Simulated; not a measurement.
The cluster C₄H₂⁺. Charge 1, multiplicity 2. Geometry PBE-D4/def2-TZVP, basis def2-TZVP.

```tsv
atom	x (Å)	y (Å)	z (Å)
C1	0.4994	0.3189	-0.8797
C2	-0.9230	0.3040	0.4253
C3	0.4399	0.7113	0.4875
C4	-0.4785	-0.6547	-0.5287
H5	-0.6851	-1.7029	-0.7664
H6	1.1473	1.0234	1.2621
```

```
run  HOMO (eV)  LUMO (eV)
  A     -17.33      -8.05
  B     -16.59      -8.47
  C     -13.11     -11.42
  D     -13.56     -11.01
  E     -14.59     -10.32
```

LC-ωPBE has ω = 0.4 bohr⁻¹. Another isomer (doublet) lies 1.92 eV lower at PBE0-D4/def2-TZVP; other spin states weren't run for this one.

HOMO and LUMO are taken over both spins.

**Question.** The runs used LC-ωPBE, PBE, PBE0, r2SCAN, ωB97M-V. Estimate which is which.

**Answer.** A LC-ωPBE (range-separated); B ωB97M-V (range-separated); C PBE (0 % exact exchange); D r2SCAN (0 % exact exchange); E PBE0 (25 % exact exchange). Exact exchange lowers occupied and raises empty levels; among semilocal functionals meta-GGAs tend to open the gap a little, and such runs are hard to tell apart. The gap grows from 1.69 eV (PBE) to 9.28 eV (LC-ωPBE).

Run times: 5 timed runs behind this (inputs of 6 atoms) needed 1.2 to 3.6 s of wall time each (median 2.2 s), on 4 threads of Arm Neoverse V2. For example: PBE-D4/def2-TZVP single point, 1.2 s; wB97M-V/def2-TZVP single point, 3.6 s. Each time covers all that its run computed. The hosts were shared, and the program was a development build.
